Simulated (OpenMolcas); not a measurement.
# A workflow on quartet BH2

Aim: a single-point energy (UHF/3-21G), then the energy (CASSCF(3,3)/3-21G), then the energy (CASPT2(3,3)/3-21G), then a single-point energy (SC-NEVPT2(3,3)/3-21G), then a single-point energy (MRCI(3,3)/3-21G) of quartet BH2. 

The calculation is run with OpenMolcas 26.06.

## (1) The system as given

The species is BH2 (3 atoms), meant as a quartet with charge 0. As SMILES of the parent species, `[BH2]`. Geometry: relaxed at GFN2-xTB. That shape belongs to the parent species and isn't relaxed for this state.

Bond lengths: B1–H2 1.159 Å, B1–H3 1.159 Å. Angles: H2–B1–H3 128.4°.

## (2) A single-point energy at UHF/3-21G (run 1)

Input file step1.inp:

```
&GATEWAY
 BASLIB=$CurrDir
 COORD
 3
 angstrom
 B        0.262840      -0.166230       0.128640
 H        0.280020       0.985320       0.260980
 H       -0.542860      -0.819090      -0.389630
 BASIS=3-21G
 GROUP=NoSym

&SEWARD

&SCF
 UHF
 SPIN=4
 SCRAMBLE=0.25
 PRORBITALS=1 1
```

The basis set 3-21G is read from a file made from the Basis Set Exchange's data (not shown).

Command:

```
$ export MOLCAS_MEM=1860
$ pymolcas step1.inp > step1.log
```

Output, shortened:

```text
--- Start Module: gateway ---
[...]
--- Stop Module: gateway /rc=_RC_ALL_IS_WELL_ ---
--- Start Module: seward ---
[...]
      Basis functions           13
--- Stop Module: seward /rc=_RC_ALL_IS_WELL_ ---
--- Start Module: scf ---
[...]
       Convergence after  15 Iterations
[...]
::    Total SCF energy                                -25.4036326649
[...]
      Total spin, S                                     1.5018037505
[...]
      Total electronic charge=    7.000000
      Total            charge=   -0.000000
[...]
      Dipole Moment (debye):
      Origin of the operator (angstrom)=    0.2018   -0.1276    0.0988
                   X= -1.0746E+00               Y=  6.7893E-01               Z= -5.2602E-01           Total=  1.3756E+00
      Quadrupole Moment (debye*angstrom):
[...]
--- Stop Module: scf /rc=_RC_ALL_IS_WELL_ ---
[...]
```

It took 1.4 s on 1 thread of Arm Neoverse V2, shared host; peak memory 0.37 GiB.

## (3) The energy at CASSCF(3,3)/3-21G (run 2)

Input file step2.input:

```
&gateway
 baslib=$CurrDir
 coord
 3
 angstrom
 B        0.262840      -0.166230       0.128640
 H        0.280020       0.985320       0.260980
 H       -0.542860      -0.819090      -0.389630
 basis=3-21G
 group=NoSym

&seward

&rasscf
 fileorb=$CurrDir/step1.UnaOrb
 spin=4
 nactel=3 0 0
 inactive=2
 ras2=3
 orblisting=Nothing
 orbappear=Compact
```

The basis set 3-21G is read from a file made from the Basis Set Exchange's data (not shown).

Command:

```
$ export MOLCAS_MEM=1860
$ pymolcas step2.input > step2.log
```

Output, shortened:

```text
--- Start Module: gateway ---
[...]
--- Stop Module: gateway /rc=_RC_ALL_IS_WELL_ ---
--- Start Module: seward ---
[...]
      Basis functions           13
--- Stop Module: seward /rc=_RC_ALL_IS_WELL_ ---
--- Start Module: rasscf ---
[...]
      Number of active orbitals                  3
[...]
      Spin quantum number                      1.5
[...]
      Active orbitals                            3
[...]
      Number of CSFs                             1
[...]
      Number of root(s) required                 1
[...]
      Convergence after 13 iterations
[...]
      printout of CI-coefficients larger than  0.05 for root  1
      energy=     -25.400666
      conf/sym  111     Coeff  Weight
             1  uuu   1.00000 1.00000
      Natural orbitals and occupation numbers for root  1
      sym 1:   1.000000   1.000000   1.000000
      ************************************************************************************************************************
      *                                                    Final results                                                     *
[...]
::    RASSCF root number  1 Total energy:    -25.40066628
[...]
      Total electronic charge=    7.000000
      Total            charge=   -0.000000
[...]
      Dipole Moment (debye):
      Origin of the operator (angstrom)=    0.2018   -0.1276    0.0988
                   X= -1.0978E+00               Y=  6.9218E-01               Z= -5.3753E-01           Total=  1.4047E+00
      Quadrupole Moment (debye*angstrom):
[...]
--- Stop Module: rasscf /rc=_RC_ALL_IS_WELL_ ---
[...]
```

Run time: 1.4 s. Hardware: 1 thread of Arm Neoverse V2, shared host; peak memory 0.37 GiB.

## (4) A single-point energy at CASPT2(3,3)/3-21G (run 3)

Input file step3.input:

```
&GATEWAY
BasLib = $CurrDir
Coord
3
angstrom
B        0.262840      -0.166230       0.128640
H        0.280020       0.985320       0.260980
H       -0.542860      -0.819090      -0.389630
Basis = 3-21G
Group = NoSym
&SEWARD
&RASSCF
FileOrb = $CurrDir/step2.RasOrb
Spin = 4
Nactel = 3 0 0
Inactive = 2
Ras2 = 3
OrbListing = Nothing
OrbAppear = Compact
&CASPT2
Imaginary = 0.1
Frozen = 1
```

The basis set 3-21G is read from a file made from the Basis Set Exchange's data (not shown).

Command:

```
$ export MOLCAS_MEM=1860
$ pymolcas step3.input > step3.log
```

Output, shortened:

```text
--- Start Module: gateway ---
[...]
--- Stop Module: gateway /rc=_RC_ALL_IS_WELL_ ---
[...]
      Basis functions           13
[...]
--- Start Module: rasscf ---
[...]
      Number of active orbitals                  3
[...]
      Spin quantum number                      1.5
[...]
      Active orbitals                            3
[...]
      Number of CSFs                             1
[...]
      Number of root(s) required                 1
[...]
      Convergence after  4 iterations
[...]
      printout of CI-coefficients larger than  0.05 for root  1
      energy=     -25.400666
      conf/sym  111     Coeff  Weight
             1  uuu   1.00000 1.00000
      Natural orbitals and occupation numbers for root  1
      sym 1:   1.000000   1.000000   1.000000
      ************************************************************************************************************************
      *                                                    Final results                                                     *
[...]
::    RASSCF root number  1 Total energy:    -25.40066628
[...]
      Total electronic charge=    7.000000
      Total            charge=   -0.000000
[...]
      Dipole Moment (debye):
      Origin of the operator (angstrom)=    0.2018   -0.1276    0.0988
                   X= -1.0978E+00               Y=  6.9217E-01               Z= -5.3753E-01           Total=  1.4047E+00
      Quadrupole Moment (debye*angstrom):
[...]
--- Stop Module: rasscf /rc=_RC_ALL_IS_WELL_ ---
--- Start Module: caspt2 ---
[...]
 ###    WARNING: User changed nr of frozen orbitals.                         ###
 ###############################################################################
[...]
      E2 (Variational):          -0.0378156123
      Total energy:             -25.4384818935
[...]
      Reference weight:           0.98100
[...]
::    CASPT2 Root  1     Total energy:    -25.43848189
[...]
--- Stop Module: caspt2 /rc=_RC_ALL_IS_WELL_ ---
[...]
```

Wall time 1.4 s (1 thread of Arm Neoverse V2, shared host); peak memory 0.37 GiB.

(Continued in part 2 of 2.)
